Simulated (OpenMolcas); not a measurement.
**One shape, several levels: Si2 (disilicon)**

Aim: a comparison of 6 runs (UHF/STO-3G, U-r2SCAN/STO-3G, UB3LYP/STO-3G, UM06-2X/STO-3G, UPBE/STO-3G, USVWN5/STO-3G) of Si2 (disilicon). 

Program for the calculation: OpenMolcas 26.06.

## 1. Starting point

The species is Si2 (2 atoms), meant as a triplet with charge 0. SMILES: `[Si]=[Si]`. The Si1–Si2 distance was set to 3.261 Å, away from the relaxed value.

Bond lengths: Si1–Si2 3.261 Å.

## 2. A single-point energy at UHF/STO-3G (run 1)

The input, geom.xyz:

```xyz
2

Si     0.000000     0.000000    -1.087090
Si     0.000000     0.000000     2.174210
```

The input, calc.input:

```
&GATEWAY
BasLib=$CurrDir
Coord=geom.xyz
Basis=STO-3G
Group=NoSym
&SEWARD
&SCF
UHF
Spin=3
Thresholds=1e-10 1e-07 1e-07 1e-05
PrOrbitals=1 1
```

The basis set STO-3G is read from a file made from the Basis Set Exchange's data (not shown).

Command:

```
export MOLCAS_MEM=1860
pymolcas calc.input > calc.log
```

What it wrote:

```text
--- Start Module: gateway ---
[...]
--- Stop Module: gateway /rc=_RC_ALL_IS_WELL_ ---
--- Start Module: seward ---
[...]
      Basis functions           18
--- Stop Module: seward /rc=_RC_ALL_IS_WELL_ ---
--- Start Module: scf ---
[...]
       Convergence after  13 Iterations
[...]
::    Total SCF energy                               -570.7686082664
[...]
      Total spin, S                                     1.0003314307
[...]
      Total electronic charge=   28.000000
      Total            charge=   -0.000000
[...]
      Dipole Moment (debye):
      Origin of the operator (angstrom)=    0.0000    0.0000    0.5436
                   X= -1.0392E-16               Y=  3.5713E-15               Z= -2.0007E-07           Total=  2.0007E-07
      Quadrupole Moment (debye*angstrom):
[...]
--- Stop Module: scf /rc=_RC_ALL_IS_WELL_ ---
[...]
```

It took 1.8 s on 1 thread of Intel Xeon Platinum 8488C (Sapphire Rapids), shared host; peak memory 0.37 GiB.

## 3. A single-point energy at U-r2SCAN/STO-3G (run 2)

geom.xyz is that of step 2.

The input, calc.input:

```
* Si2 Kohn-Sham DFT

&GATEWAY
  BasLib=$CurrDir
  Coord=geom.xyz
  Basis=STO-3G
  Group=NoSym

&SEWARD
  GridInput
  Grid=UltraFine
  End of Grid

&SCF
  UHF
  Spin=3
  KSDFT=2
  1.0 MGGA_X_R2SCAN
  1.0 MGGA_C_R2SCAN
  Thresholds=1e-10 1e-07 1e-07 1e-05
  PrOrbitals=1 1
```

The basis set STO-3G is read from a file made from the Basis Set Exchange's data (not shown).

Command:

```
export MOLCAS_MEM=1860
pymolcas calc.input > calc.log
```

What it wrote:

```text
--- Start Module: gateway ---
[...]
--- Stop Module: gateway /rc=_RC_ALL_IS_WELL_ ---
--- Start Module: seward ---
[...]
      Basis functions           18
--- Stop Module: seward /rc=_RC_ALL_IS_WELL_ ---
--- Start Module: scf ---
[...]
       Convergence after  14 Iterations
[...]
::    Total KS-DFT energy                            -571.8532397703
[...]
      Total spin, S                                     1.0001330057
[...]
      Total electronic charge=   28.000000
      Total            charge=   -0.000000
[...]
      Dipole Moment (debye):
      Origin of the operator (angstrom)=    0.0000    0.0000    0.5436
                   X=  2.8188E-15               Y= -3.4869E-16               Z= -8.7120E-09           Total=  8.7120E-09
      Quadrupole Moment (debye*angstrom):
[...]
--- Stop Module: scf /rc=_RC_ALL_IS_WELL_ ---
[...]
```

Wall time 4.5 s (1 thread of Intel Xeon Platinum 8488C (Sapphire Rapids), shared host); peak memory 0.37 GiB.

Runs 3 to 4 aren't shown in full; the table further down has their settings and results.

## 4. The energy at UPBE/STO-3G (run 5)

geom.xyz is that of step 3.

The input, calc.inp:

```
&gateway
baslib = $CurrDir
coord = geom.xyz
basis = STO-3G
group = NoSym
&seward
gridinput
Grid=UltraFine
End of Grid
&scf
uhf
spin = 3
ksdft = PBE
thresholds = 1e-10 1e-07 1e-07 1e-05
prorbitals = 1 1
```

The basis set STO-3G is read from a file made from the Basis Set Exchange's data (not shown).

Command:

```
export MOLCAS_MEM=1860
pymolcas calc.inp > calc.log
```

What it wrote:

```text
--- Start Module: gateway ---
[...]
--- Stop Module: gateway /rc=_RC_ALL_IS_WELL_ ---
--- Start Module: seward ---
[...]
      Basis functions           18
--- Stop Module: seward /rc=_RC_ALL_IS_WELL_ ---
--- Start Module: scf ---
[...]
       Convergence after  14 Iterations
[...]
::    Total KS-DFT energy                            -571.5964854674
[...]
      Total spin, S                                     1.0000666022
[...]
      Total electronic charge=   28.000000
      Total            charge=   -0.000000
[...]
      Dipole Moment (debye):
      Origin of the operator (angstrom)=    0.0000    0.0000    0.5436
                   X=  1.4569E-15               Y=  1.4502E-15               Z= -3.1102E-07           Total=  3.1102E-07
      Quadrupole Moment (debye*angstrom):
[...]
--- Stop Module: scf /rc=_RC_ALL_IS_WELL_ ---
[...]
```

Wall time 4.2 s (1 thread of Intel Xeon Platinum 8488C (Sapphire Rapids), shared host); peak memory 0.37 GiB.

## 5. The energy at USVWN5/STO-3G (run 6)

geom.xyz is that of step 4.

The input, calc.inp:

```
&GATEWAY
 BasLib=$CurrDir
 Coord=geom.xyz
 Basis=STO-3G
 Group=NoSym

&SEWARD
 GridInput
 Grid=UltraFine
 End of Grid

&SCF
 UHF
 Spin=3
 KSDFT=SVWN5
 Thresholds=1e-10 1e-07 1e-07 1e-05
 PrOrbitals=1 1
```

The basis set STO-3G is read from a file made from the Basis Set Exchange's data (not shown).

Command:

```
export MOLCAS_MEM=1860
pymolcas calc.inp > calc.log
```

What it wrote:

```text
--- Start Module: gateway ---
[...]
--- Stop Module: gateway /rc=_RC_ALL_IS_WELL_ ---
--- Start Module: seward ---
[...]
      Basis functions           18
--- Stop Module: seward /rc=_RC_ALL_IS_WELL_ ---
--- Start Module: scf ---
[...]
       Convergence after  14 Iterations
[...]
::    Total KS-DFT energy                            -569.5487265223
[...]
      Total spin, S                                     1.0000348015
[...]
      Total electronic charge=   28.000000
      Total            charge=   -0.000000
[...]
      Dipole Moment (debye):
      Origin of the operator (angstrom)=    0.0000    0.0000    0.5436
                   X=  1.8297E-15               Y=  1.1735E-15               Z= -2.0454E-07           Total=  2.0454E-07
      Quadrupole Moment (debye*angstrom):
[...]
--- Stop Module: scf /rc=_RC_ALL_IS_WELL_ ---
[...]
```

It took 3.3 s on 1 thread of Intel Xeon Platinum 8488C (Sapphire Rapids), shared host; peak memory 0.37 GiB.

## 6. All runs side by side

```csv
run,level,integration grid,energy (Eh),dipole moment (D),⟨S²⟩,wall time
1,UHF/STO-3G,–,-570.768608,0.00,2.001,1.8 s
2,U-r2SCAN/STO-3G,UltraFine,-571.853240,0.00,2.000,4.5 s
3,UB3LYP/STO-3G,UltraFine,-571.900579,0.00,2.000,4.2 s
4,UM06-2X/STO-3G,UltraFine,-571.890523,0.00,2.000,4.5 s
5,UPBE/STO-3G,UltraFine,-571.596485,0.00,2.000,4.2 s
6,USVWN5/STO-3G,UltraFine,-569.548727,0.00,2.000,3.3 s
```

## 7. Results

| quantity | value |
| --- | --- |
| run 6: total energy | -569.54873 Eh |
| run 6: dipole moment | 0.00 D |
| run 6: ⟨S²⟩ | 2.000 |

In words: Totals of different functionals can't be ranked against each other. In runs 1, 2, 3, 4, 5, 6 the basis is minimal, so the values are rough. All runs together took 23 s, the longest 4.5 s.
